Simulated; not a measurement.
Results of r²SCAN-D4 (PAW) for 1T (CdI2-type) ZrSe₂.

Input file:

Input:
```yaml
crystal:
  lattice:
    - [1.8724542534, -3.2431859017, 0.0]
    - [1.8724542534, 3.2431859017, 0.0]
    - [0.0, 0.0, 6.1783884036]
  atoms:
    - { symbol: Zr, position: [0.0, 0.0, 0.0] }
    - { symbol: Se, position: [0.3333333333, 0.6666666667, 0.2498442391] }
    - { symbol: Se, position: [0.6666666667, 0.3333333333, 0.7501557609] }
basis:
  ecutwfc: 560
  ecutrho_ratio: 4
  xc_grid: 3
kpoints:
  mp_grid: { grid: [12, 12, 6] }
hamiltonian:
  xc: r2scan
  dispersion: d4
  pseudopotentials: { kind: paw }
scf:
  occupations: { method: fermi_dirac, width: 0.01 }
output:
  forces: true
  stress: true
  eigenvalues: true
relax:
  f_tol: 0.004
  escape_saddle: false
  max_steps: 80
  cell: { stress_tol: 0.02, fix: [volume] }
```

Output (set-up and result lines):

```
Relaxation: its limit of steps is 80 (relax.max_steps)
Crystal: 3 atoms, lattice volume = 75.039 Å³
Basis set: ecut = 560 eV, 2249 PW (Γ), exchange–correlation on 90×90×144 points (27 copies of the dense FFT grid, shifted against one another)
Bands: 27, of which v1, the nominal top of the filled ones, is band 22 counted from 1 (21 counted from 0)
Symmetry: 12 space group operations
Space group: P-3m1 (ITA 164), of the structure as read, at distance tolerance 4.2e-5 Å
k-points: 100 of 864
Functional: x = r2scan, c = r2scan; τ floored in thin density (d = 2e-4 eV/Å³)
SCF iter   1: F=—  HF=-15156.302194 eV  |F-HF|=—  |Δ(HF+E_count)|=         —  Δρ=1.01e-2  dr2=2.14e-1  dr2_τ=2.34e-2
SCF iter   2: F=—  HF=-15156.298290 eV  |F-HF|=—  |Δ(HF+E_count)|=   3.90e-3  Δρ=3.21e-3  dr2=7.55e-3  dr2_τ=4.10e-3
  ...
SCF 1 converged in 7 iterations: F = -15156.300535 eV  dr2 = 2.43e-8
Crystal: 3 atoms, lattice volume = 75.039 Å³
Basis set: ecut = 560 eV, 2297 PW (Γ), exchange–correlation on 90×90×144 points (27 copies of the dense FFT grid, shifted against one another)
Initial density: handed on by an earlier stage of this run
SCF 2 converged in 8 iterations: F = -15156.224166 eV  dr2 = 6.02e-9
Crystal: 3 atoms, lattice volume = 75.039 Å³
SCF 3 converged in 11 iterations: F = -15156.323459 eV  dr2 = 4.70e-13
Crystal: 3 atoms, lattice volume = 75.039 Å³
SCF 4 converged in 5 iterations: F = -15156.323866 eV  dr2 = 2.47e-8
Crystal: 3 atoms, lattice volume = 75.039 Å³
SCF 5 converged in 5 iterations: F = -15156.323876 eV  dr2 = 6.42e-10
Crystal: 3 atoms, lattice volume = 75.039 Å³
SCF iter   6: F=—  HF=-15156.323876 eV  |F-HF|=—  |Δ(HF+E_count)|=  9.46e-11  Δρ=1.00e-7  dr2=7.59e-12  dr2_τ=5.27e-13
SCF iter   7: F=-15156.323876 eV  HF=-15156.323876 eV  |F-HF|=1.09e-11  |Δ(HF+E_count)|=  1.82e-11  Δρ=2.97e-8  dr2=4.90e-13  dr2_τ=5.98e-14
SCF 6 converged in 7 iterations: F = -15156.323876 eV  dr2 = 4.90e-13
SCF converged after 7 iterations
Free energy (F): -15156.323876 eV
Internal energy: -15156.323876 eV  (E = F + TS)
E sigma→0 (E₀):  -15156.323876 eV
Fermi energy:    9.265295 eV
--- Forces (eV/Å), atoms counted from 1 ---
  atom   1  Zr     0.00000000     0.00000000     0.00000000
  atom   2  Se     0.00000000    -0.00000000     0.00039392
  atom   3  Se     0.00000000     0.00000000    -0.00039392
--- Stress (GPa, compression-positive) ---
        1.225268       0.000000      -0.000000
        0.000000       1.225268       0.000000
       -0.000000       0.000000       1.226087
  P = ⅓ Tr σ = 1.2255 GPa (12.255 kbar)
```

The cell is one volume of an energy–volume scan, off the minimum.

The PAW data were made under PBE.

Computing time: about 80 core-seconds (a rough figure).

The program is a code for electronic structure.
